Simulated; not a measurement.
The input, for the program:

```yaml
crystal:
  periodic: [false, false, false]
  atoms:
    - {symbol: W, position_ang: [0.000000, -0.010291, 0.000000]}
    - {symbol: H, position_ang: [0.000000, 0.938509, 1.398200]}
    - {symbol: H, position_ang: [0.000000, 0.938509, -1.398200]}
basis:
  gaussian: {orbitals: def2-SVPD}
correlation: {method: sc_nevpt2, electrons: all, active_space: {window: {electrons: 2, orbitals: 2}, states: [{multiplicity: 1, irrep: 12, weights: [1]}]}}
scf: {lower_state_search: full}
```

```sh
$ dft run in.yaml --threads 1 --pin off --events-out ev --progress --plain --max-ram 2393MiB
```

Task: How does this run end?

Result: Stopped by an error. The input was made wrong on purpose (irrep not in the group), so the run isn't a sound calculation of what was asked.
```
the irreps are read with x along [1.000, -0.000, 0.000], y along [0.000, 0.000, -1.000] and z along [0.000, 1.000, 0.000] of the geometry given
859 factors; integrals over basis functions are off by at most 1.1e-7 eV
mean field evaluation 1: about -1830.4568 eV, gradient 1.5e1 eV
mean field evaluation 2: about -1830.4575 eV, gradient 1.5e1 eV
mean field evaluation 4: about -1831.3865 eV, gradient 2.3e0 eV
mean field evaluation 8: about -1831.5775 eV, gradient 5.9e-1 eV
mean field evaluation 16: about -1831.6595 eV, gradient 3.9e-1 eV
mean field evaluation 32: about -1832.8409 eV, gradient 1.6e-1 eV
mean field evaluation 64: about -1822.0306 eV, gradient 3.4e1 eV
mean field evaluation 96: about -1829.7944 eV, gradient 1.6e0 eV
mean field evaluation 128: about -1832.0953 eV, gradient 1.1e0 eV
mean field evaluation 160: about -1832.3772 eV, gradient 6.9e0 eV
mean field evaluation 192: about -1832.8325 eV, gradient 3.2e-4 eV
mean field evaluation 224: about -1832.8325 eV, gradient 2.7e-6 eV
mean field evaluation 256: about -1831.6587 eV, gradient 2.1e-1 eV
mean field evaluation 288: about -1831.6550 eV, gradient 7.0e-1 eV
mean field evaluation 320: about -1831.6959 eV, gradient 9.9e-1 eV
mean field evaluation 352: about -1829.6330 eV, gradient 1.4e0 eV
mean field evaluation 384: about -1831.6434 eV, gradient 4.4e-1 eV
mean field evaluation 416: about -1829.6460 eV, gradient 2.1e-3 eV
mean field -1832.84747879 eV, -67.3559024969 hartree, gradient 4.1e-6 eV, S^2 0.000000; 22 other end points of the search recorded, 0 dependent functions left out; unrestricted orbitals would lower it
reference -1832.84747879 eV, -67.3559024969 hartree; 8, 8 occupied and 43, 43 virtual orbitals, 859 factors
Error: the irrep 12 is not accepted for these orbitals, which take A1, B1, B2, A2, or 1 to 4
```

The run behind this (3 atoms in its input) lasted 5.5 s of wall time on one thread of Arm Neoverse N1. The host was shared with other jobs. The program was a development build.
